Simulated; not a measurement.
Born–Oppenheimer molecular dynamics of C2H7B (10 atoms, charge 0, multiplicity 1). It starts at the highest image of a converged band. Of that band: A structure lower than the last end lies on the path between it and the top, so the climb from that side starts below the end, which may itself be a saddle point or a shallow side well. Neighbouring images differ by up to 5.0 eV, so the band resolves the path poorly. A vibrational analysis at the climbing image gives one clearly imaginary mode, 1605i cm⁻¹: a first-order saddle point.

Theory: RHF/6-31G*.

```
ensemble                      : NVE (velocity Verlet)
time step                     : 0.5 fs
steps asked                   : 200
starting velocities drawn for : 100 K
seed                          : 7907
```

Frames 1 fs apart, positions in Å, forces in eV/Å.

Velocities at 40.0 fs (Å/ps):

```
B -14.05 1.17 -29.84
C 4.23 -5.95 28.54
H 17.34 1.04 3.04
H 10.41 16.50 8.67
H -11.20 -11.77 46.00
H 60.68 16.84 18.68
C -1.17 3.12 -10.29
H 30.30 14.26 -9.40
H 28.13 2.85 9.33
H -21.43 -18.55 26.24
```

```xyz
10
Properties=species:S:1:pos:R:3:forces:R:3 time_fs=40.0 energy_less_start_eV=-1.699 T=1741
B 0.148 0.532 -1.427 -0.14 -0.07 0.03
C 0.910 0.012 1.894 1.65 0.91 -1.17
H 0.109 0.716 1.836 -0.61 0.05 0.39
H 0.683 -0.924 1.439 -0.39 -0.60 0.12
H 1.335 -0.090 2.861 -0.26 -0.25 0.99
H 1.723 0.448 1.303 -0.20 -0.10 -0.06
C -1.091 -0.161 -0.753 -0.54 0.00 -0.38
H -0.810 -1.104 -0.273 -0.17 0.08 -0.35
H -1.514 0.473 0.032 0.03 0.00 -0.19
H -1.887 -0.332 -1.516 0.64 -0.02 0.61
10
Properties=species:S:1:pos:R:3:forces:R:3 time_fs=41.0 energy_less_start_eV=-1.651 T=1697
B 0.134 0.533 -1.456 -0.11 -0.03 -0.02
C 0.915 0.006 1.922 2.98 1.75 -1.33
H 0.123 0.717 1.841 -0.61 0.11 0.41
H 0.692 -0.911 1.448 -0.41 -0.94 -0.01
H 1.322 -0.103 2.912 -0.47 -0.20 0.40
H 1.781 0.463 1.323 -1.33 -0.72 0.79
C -1.092 -0.158 -0.763 -0.35 0.06 -0.05
H -0.781 -1.089 -0.284 -0.16 -0.02 -0.30
H -1.485 0.475 0.040 0.00 -0.02 -0.28
H -1.906 -0.351 -1.487 0.45 0.00 0.39
10
Properties=species:S:1:pos:R:3:forces:R:3 time_fs=42.0 energy_less_start_eV=-1.589 T=1638
B 0.120 0.534 -1.486 -0.09 0.00 -0.06
C 0.922 0.002 1.949 3.48 2.04 -1.17
H 0.132 0.720 1.850 -0.43 0.03 0.43
H 0.696 -0.907 1.457 -0.33 -0.90 0.02
H 1.305 -0.118 2.965 -0.63 -0.12 -0.27
H 1.827 0.472 1.349 -1.92 -1.04 1.22
C -1.094 -0.155 -0.774 -0.03 0.15 0.31
H -0.753 -1.075 -0.297 -0.12 -0.12 -0.25
H -1.457 0.478 0.046 -0.04 -0.03 -0.34
H -1.920 -0.369 -1.455 0.13 -0.01 0.09
10
Properties=species:S:1:pos:R:3:forces:R:3 time_fs=43.0 energy_less_start_eV=-1.576 T=1626
B 0.105 0.535 -1.516 -0.09 0.02 -0.09
C 0.933 0.000 1.975 3.24 1.85 -1.00
H 0.137 0.723 1.863 -0.15 -0.14 0.45
H 0.698 -0.911 1.466 -0.18 -0.53 0.23
H 1.282 -0.134 3.017 -0.69 -0.04 -0.79
H 1.855 0.471 1.388 -2.07 -1.12 1.34
C -1.096 -0.152 -0.784 0.33 0.22 0.60
H -0.726 -1.062 -0.314 -0.09 -0.20 -0.18
H -1.429 0.480 0.048 -0.09 -0.01 -0.34
H -1.934 -0.388 -1.421 -0.22 -0.04 -0.21
10
Properties=species:S:1:pos:R:3:forces:R:3 time_fs=44.0 energy_less_start_eV=-1.632 T=1679
B 0.091 0.536 -1.546 -0.10 0.03 -0.13
C 0.945 -0.001 2.000 2.42 1.31 -0.85
H 0.140 0.724 1.880 0.12 -0.32 0.45
H 0.698 -0.920 1.478 0.01 -0.03 0.50
H 1.252 -0.150 3.061 -0.61 0.01 -1.06
H 1.863 0.460 1.439 -1.79 -0.97 1.18
C -1.097 -0.148 -0.794 0.59 0.20 0.72
H -0.700 -1.050 -0.332 -0.06 -0.23 -0.13
H -1.402 0.483 0.047 -0.15 0.03 -0.28
H -1.949 -0.407 -1.390 -0.44 -0.05 -0.39
10
Properties=species:S:1:pos:R:3:forces:R:3 time_fs=45.0 energy_less_start_eV=-1.721 T=1763
B 0.077 0.537 -1.576 -0.12 0.04 -0.16
C 0.960 -0.001 2.025 1.04 0.53 -0.54
H 0.144 0.722 1.902 0.31 -0.41 0.40
H 0.698 -0.929 1.494 0.17 0.41 0.69
H 1.217 -0.167 3.095 -0.43 0.04 -1.05
H 1.854 0.439 1.501 -0.95 -0.56 0.70
C -1.098 -0.145 -0.803 0.64 0.06 0.64
H -0.674 -1.041 -0.351 -0.05 -0.21 -0.10
H -1.377 0.485 0.044 -0.20 0.08 -0.19
H -1.968 -0.427 -1.362 -0.41 0.01 -0.39
10
Properties=species:S:1:pos:R:3:forces:R:3 time_fs=46.0 energy_less_start_eV=-1.758 T=1798
B 0.062 0.538 -1.606 -0.15 0.04 -0.19
C 0.976 -0.001 2.049 -0.91 -0.47 0.06
H 0.151 0.717 1.927 0.39 -0.39 0.30
H 0.699 -0.935 1.517 0.28 0.65 0.73
H 1.177 -0.183 3.119 -0.19 0.04 -0.78
H 1.837 0.413 1.570 0.56 0.18 -0.13
C -1.098 -0.141 -0.811 0.46 -0.19 0.42
H -0.649 -1.034 -0.371 -0.06 -0.14 -0.08
H -1.353 0.489 0.039 -0.24 0.14 -0.08
H -1.991 -0.446 -1.337 -0.14 0.14 -0.26
10
Properties=species:S:1:pos:R:3:forces:R:3 time_fs=47.0 energy_less_start_eV=-1.688 T=1731
B 0.047 0.540 -1.637 -0.19 0.05 -0.21
C 0.990 -0.001 2.073 -3.04 -1.47 0.79
H 0.162 0.707 1.956 0.34 -0.22 0.16
H 0.703 -0.934 1.546 0.33 0.64 0.60
H 1.136 -0.198 3.135 0.08 0.01 -0.31
H 1.825 0.389 1.637 2.41 1.05 -1.06
C -1.099 -0.138 -0.820 0.18 -0.46 0.19
H -0.625 -1.028 -0.393 -0.10 -0.05 -0.07
H -1.332 0.493 0.033 -0.25 0.16 0.01
H -2.015 -0.464 -1.316 0.24 0.30 -0.09
10
Properties=species:S:1:pos:R:3:forces:R:3 time_fs=48.0 energy_less_start_eV=-1.616 T=1665
B 0.033 0.541 -1.667 -0.23 0.04 -0.22
C 1.002 -0.002 2.098 -4.03 -1.85 1.08
H 0.176 0.696 1.985 0.18 0.06 -0.03
H 0.711 -0.928 1.582 0.30 0.39 0.29
H 1.095 -0.213 3.149 0.33 -0.04 0.24
H 1.836 0.375 1.695 3.33 1.45 -1.42
C -1.098 -0.134 -0.828 -0.07 -0.67 0.04
H -0.602 -1.022 -0.414 -0.16 0.03 -0.06
H -1.313 0.499 0.027 -0.24 0.14 0.05
H -2.037 -0.479 -1.295 0.59 0.45 0.03
10
Properties=species:S:1:pos:R:3:forces:R:3 time_fs=49.0 energy_less_start_eV=-1.658 T=1703
B 0.017 0.542 -1.698 -0.28 0.04 -0.22
C 1.012 -0.004 2.123 -2.96 -1.26 0.70
H 0.191 0.685 2.015 -0.04 0.39 -0.22
H 0.721 -0.918 1.620 0.21 -0.06 -0.15
H 1.058 -0.229 3.165 0.52 -0.07 0.68
H 1.878 0.374 1.740 2.36 1.01 -0.88
C -1.098 -0.132 -0.836 -0.20 -0.74 0.01
H -0.580 -1.017 -0.437 -0.20 0.09 -0.02
H -1.296 0.507 0.021 -0.20 0.08 0.03
H -2.054 -0.490 -1.274 0.78 0.53 0.06
10
Properties=species:S:1:pos:R:3:forces:R:3 time_fs=50.0 energy_less_start_eV=-1.699 T=1742
B 0.002 0.544 -1.729 -0.33 0.03 -0.20
C 1.019 -0.008 2.150 -0.84 -0.23 0.29
H 0.207 0.678 2.042 -0.22 0.68 -0.38
H 0.733 -0.908 1.656 0.10 -0.57 -0.60
H 1.025 -0.246 3.187 0.66 -0.04 0.83
H 1.941 0.382 1.776 0.39 0.17 -0.01
C -1.099 -0.130 -0.844 -0.15 -0.65 0.08
H -0.560 -1.010 -0.459 -0.23 0.11 0.02
H -1.282 0.515 0.016 -0.15 -0.01 -0.04
H -2.063 -0.496 -1.252 0.77 0.52 0.00
10
Properties=species:S:1:pos:R:3:forces:R:3 time_fs=51.0 energy_less_start_eV=-1.646 T=1692
B -0.014 0.545 -1.760 -0.39 0.01 -0.17
C 1.025 -0.012 2.176 0.85 0.56 0.28
H 0.220 0.678 2.066 -0.25 0.80 -0.48
H 0.746 -0.904 1.687 0.03 -0.89 -0.92
H 0.999 -0.263 3.217 0.75 0.06 0.63
H 2.009 0.393 1.812 -1.30 -0.52 0.61
C -1.099 -0.128 -0.852 0.09 -0.42 0.21
H -0.542 -1.003 -0.481 -0.23 0.08 0.09
H -1.268 0.523 0.010 -0.09 -0.10 -0.11
H -2.064 -0.497 -1.230 0.55 0.42 -0.13
```

Of the whole run (100 fs, mean temperature of the second half 1739 K): The conserved energy stayed within 0.27 meV per atom of its start (net change -0.026 meV per atom), so the integration is sound. The system heated up, since it started high on the potential surface and ran downhill. A run of 0.1 ps of so small a system gives no equilibrium averages. The orbitals stay closed-shell, which can raise the energy where a bond breaks towards radicals; this wasn't checked here.

The run took 85 s on 1 thread of Intel(R) Xeon(R) 6975P-C (Granite Rapids), with other jobs on the host, peak memory 0.11 GiB.
